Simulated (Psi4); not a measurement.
# C4H5N (3-butenenitrile) at wB97M-V/def2-SVP

What is the vertical ionisation energy of C4H5N (3-butenenitrile) at wB97M-V/def2-SVP? 

Program for the calculation: Psi4 1.11.

## (1) The system as given

C4H5N has 10 atoms, charge 0, and is taken as a singlet. As SMILES, `C=CCC#N`. The coordinates come from a PBE0-D4/def2-TZVP relaxation. This is one conformer, not always the lowest.

Bond lengths: C1–C2 1.322 Å, C2–C3 1.502 Å, C3–C4 1.453 Å, C4–N5 1.149 Å, C1–H6 1.085 Å, C1–H7 1.083 Å, C2–H8 1.086 Å, C3–H9 1.096 Å, C3–H10 1.096 Å. Some angles: C1–C2–C3 125.6°, C2–C3–C4 113.9°, C3–C4–N5 179.2°, C1–C2–H8 120.3°, C3–C2–H8 114.1°, C2–C1–H6 121.8°, C2–C1–H7 120.8°, C2–C3–H9 110.1°, C2–C3–H10 110.1°, C4–C3–H9 108.3°.

## (2) The energy at wB97M-V/def2-SVP

Contents of job.inp:

```
memory 1600 MB

molecule {
  0 1
  C
  C 1 1.322363
  C 2 1.502199 1 125.59205
  C 3 1.453009 2 113.86211 1 -0.12447
  N 4 1.149072 2 145.53812 1 -0.21675
  H 1 1.085139 2 121.75988 3 0.04997
  H 1 1.082931 6 117.43059 2 -179.95096
  H 2 1.086392 1 120.2627 7 -0.01261
  H 3 1.096026 4 108.27866 2 -122.79223
  H 3 1.096031 9 105.90373 4 115.94082
  symmetry c1
}

set globals {
  basis                def2-SVP
  reference            rks
  puream               true
  e_convergence        1e-09
  d_convergence        1e-08
  scf_type             pk
  dft_radial_points    99
  dft_spherical_points 590
}

e_tot, wfn = energy('wb97m-v', return_wfn=True)
print_variables()
```

Launch:

```bash
$ psi4 -i job.inp -o job.out -n 1
```

job.out:

```text
[...]
  Running in c1 symmetry.
[...]
  Nuclear repulsion =  143.411209948302115
[...]
  Multiplicity = 1
[...]
  Nalpha       = 18
  Nbeta        = 18
[...]
    Number of basis functions: 95
[...]
   @RKS iter   1:  -209.71271483968496   -7.41799e-01   6.03171e-03 ADIIS/DIIS
[...]
   @RKS iter  12:  -209.89338654816660   -8.55493e-12   7.68531e-09 DIIS
[...]
    Orbital Energies [Eh]
    ---------------------
    Doubly Occupied:
       1A    -14.515779     2A    -10.414539     3A    -10.398349
       4A    -10.385909     5A    -10.368059     6A     -1.026277
       7A     -0.943659     8A     -0.848991     9A     -0.704542
      10A     -0.621892    11A     -0.590351    12A     -0.581798
      13A     -0.528246    14A     -0.478033    15A     -0.464123
      16A     -0.436133    17A     -0.434918    18A     -0.378577
[...]
  @RKS Final Energy:  -209.89338654816660
   => Energetics <=
    Nuclear Repulsion Energy =            143.4112099483021154
    One-Electron Energy =                -565.1103441654443031
    Two-Electron Energy =                 232.9391226382624609
    DFT Exchange-Correlation Energy =     -21.2756376908031442
    Empirical Dispersion Energy =           0.0000000000000000
    VV10 Nonlocal Energy =                  0.1422627215162371
    Total Energy =                       -209.8933865481666032
[...]
 Multipole Moments:
 ------------------------------------------------------------------------------------
     Multipole            Electronic (a.u.)      Nuclear  (a.u.)        Total (a.u.)
 ------------------------------------------------------------------------------------
 L = 1.  Multiply by 2.5417464519 to convert [e a0] to [Debye]
 Dipole X            :         -0.0069446            0.0104711            0.0035265
 Dipole Y            :         -3.9716643            5.2059557            1.2342914
 Dipole Z            :          0.1194479            0.5811562            0.7006041
 Magnitude           :                                                    1.4192722
[...]
```

Wall time 8.8 min (1 thread of Intel Xeon at 2.50GHz (Skylake/Cascade Lake), shared host); peak memory 0.95 GiB.

## (3) The doublet cation, same level

Contents of job.in:

```
memory 1.6 GB

molecule system {
  1 2
  C
  C 1 1.322363
  C 2 1.502199 1 125.59205
  C 3 1.453009 2 113.86211 1 -0.12447
  N 4 1.149072 2 145.53812 1 -0.21675
  H 1 1.085139 2 121.75988 3 0.04997
  H 1 1.082931 6 117.43059 2 -179.95096
  H 2 1.086392 1 120.2627 7 -0.01261
  H 3 1.096026 4 108.27866 2 -122.79223
  H 3 1.096031 9 105.90373 4 115.94082
  symmetry c1
  no_reorient
  no_com
}

set globals {
  basis def2-SVP
  reference uks
  puream true
  e_convergence 1e-09
  d_convergence 1e-08
  scf_type pk
  dft_radial_points 99
  dft_spherical_points 590
  maxiter 200
}

E, wfn = energy('wb97m-v', return_wfn=True)
print_variables()
```

Launch:

```bash
$ psi4 -n 1 job.in job.out
```

job.out:

```text
[...]
  Running in c1 symmetry.
[...]
  Nuclear repulsion =  143.411209948302115
[...]
  Multiplicity = 2
[...]
  Nalpha       = 18
  Nbeta        = 17
[...]
    Number of basis functions: 95
[...]
   @UKS iter   1:  -209.38502845817672   -4.14112e-01   4.88708e-03 ADIIS/DIIS
[...]
   @UKS iter  18:  -209.50957357802838   -1.98952e-12   4.31600e-09 DIIS
[...]
   @S^2 Observed:                7.520516443E-01
[...]
    Orbital Energies [Eh]
    ---------------------
    Alpha Occupied:
       1A    -14.705364     2A    -10.701842     3A    -10.688010
       4A    -10.642571     5A    -10.581121     6A     -1.241341
       7A     -1.203611     8A     -1.110738     9A     -0.968310
      10A     -0.882595    11A     -0.854343    12A     -0.814806
      13A     -0.789195    14A     -0.741711    15A     -0.694030
      16A     -0.642775    17A     -0.625659    18A     -0.618228
    Alpha Virtual:
      19A     -0.211957    20A     -0.087917    21A     -0.062015
      22A     -0.054124    23A     -0.034807    24A     -0.032224
      25A      0.018066    26A      0.023324    27A      0.047376
[...]
  @UKS Final Energy:  -209.50957357802838
   => Energetics <=
    Nuclear Repulsion Energy =            143.4112099483021154
    One-Electron Energy =                -556.4590458576515175
    Two-Electron Energy =                 224.5243642033946969
    DFT Exchange-Correlation Energy =     -21.1259013323338110
    Empirical Dispersion Energy =           0.0000000000000000
    VV10 Nonlocal Energy =                  0.1397994602601114
    Total Energy =                       -209.5095735780283803
[...]
 Multipole Moments:
 ------------------------------------------------------------------------------------
     Multipole            Electronic (a.u.)      Nuclear  (a.u.)        Total (a.u.)
 ------------------------------------------------------------------------------------
 L = 1.  Multiply by 2.5417464519 to convert [e a0] to [Debye]
 Dipole X            :         -0.0042039            0.0104711            0.0062672
 Dipole Y            :         -2.1922063            5.2059557            3.0137494
 Dipole Z            :         -0.3776960            0.5811562            0.2034602
 Magnitude           :                                                    3.0206160
[...]
```

Run time: 14 min. Hardware: 1 thread of Intel Xeon at 2.50GHz (Skylake/Cascade Lake), shared host; peak memory 0.95 GiB.

## (4) Summary of results

At wB97M-V/def2-SVP:

| quantity | value |
| --- | --- |
| singlet C4H5N: total energy | -209.89339 Eh |
| singlet C4H5N: dipole moment | 3.61 D |
| singlet C4H5N: HOMO energy | -10.30 eV |
| singlet C4H5N: LUMO energy | 2.31 eV |
| singlet C4H5N: HOMO–LUMO gap | 12.61 eV |
| doublet cation: total energy | -209.50957 Eh |
| doublet cation: HOMO energy (highest over α and β) | -16.80 eV |
| doublet cation: LUMO energy (lowest over α and β) | -10.55 eV |
| doublet cation: ⟨S²⟩ | 0.752 |
| vertical ionisation energy (to the doublet cation) | 10.444 eV |

In words: Removing an electron at fixed nuclei costs 10.44 eV (241 kcal/mol). −ε(HOMO) before ionisation, 10.30 eV, is 0.14 eV below this ionisation energy.
